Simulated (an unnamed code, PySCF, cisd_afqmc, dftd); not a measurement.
Species: C$_{2}$H$_{4}$N, charge 0, doublet. C2H4N (SMILES C1C[N]1, doublet).
B3LYP-D3(BJ)/def2-TZVP minimum from the unnamed code:
```
C
H 1 1.0860
H 1 1.0860 2 114.31
N 1 1.4549 2 115.67 3 138.13
C 4 1.4549 1 60.86 2 111.23
H 5 1.0860 4 115.67 1 -111.23
H 5 1.0860 6 114.31 4 138.13
```
Charge 0, spin multiplicity 2.

Wanted: enthalpy of formation at 298 K (by atomisation, with ideal-gas terms from PySCF's Hessian at B3LYP-D3(BJ)/def2-TZVP and the atoms' measured values of the G2/97 table; no spin-orbit terms), in kcal/mol. Open shells are spin-unrestricted; no spin-orbit coupling. Correlated methods leave the cores frozen. Rows without X2C or -DK are non-relativistic. AFQMC/CISD: phaseless, guided by CISD from CCSD amplitudes; bars are statistical, one sigma. Outlying blocks are dropped, and bars are widened where a walk drifts. Over all cases where full CI ran beside it in this data, AFQMC minus full CI had a median of +0.1 mEh and passed +0.4 mEh in a tenth of the cases. CBS(X,Y): correlation extrapolated as X^-3, Hartree-Fock from the larger set. A bracket is a step between two methods taken in the basis named. The functionals are non-relativistic, so their misses hold any scalar relativity. Double hybrids freeze cores in their MP2 part. 'core' is core correlation in cc-pwCVTZ, 'X2C' scalar relativity in cc-pVTZ-DK, both at CCSD(T). Where a partner has so few electrons that a lower coupled-cluster level is exact, that level stands in.

| level | program | enthalpy of formation at 298 K (kcal/mol) | difference against the last row |
|---|---|---|---|
| HF/aug-cc-pVTZ | unnamed code | 255.2 | 183.5 |
| r2SCANh-D4/def2-TZVPD | unnamed code + dftd4 | 70.5 | -1.2 |
| CAM-B3LYP-D3(BJ)/def2-TZVPD | unnamed code + dftd3 | 65.3 | -6.4 |
| CAM-B3LYP-D4/def2-TZVPD | unnamed code + dftd4 | 65.2 | -6.5 |
| B2PLYP-D4/def2-TZVPD | unnamed code + dftd4 | 76.3 | 4.6 |
| CCSD(T)/CBS(cc-pVTZ,cc-pVQZ) | unnamed code | 74.6 | 2.9 |
| CCSD(T)/CBS(cc-pVTZ,cc-pVQZ) + core + X2C | unnamed code | 72.4 | 0.7 |
| CCSDT(Q)/cc-pVDZ | unnamed code | 125.2 | 53.5 |
| AFQMC/CISD/cc-pVDZ | cisd_afqmc | 125.3 ± 0.3 | 53.6 |
| CCSD(T)/CBS(aug-cc-pVTZ,aug-cc-pVQZ) + [CCSDT(Q) - CCSD(T)]/aug-cc-pVDZ + core + X2C | unnamed code | 71.7 | 0.0 |
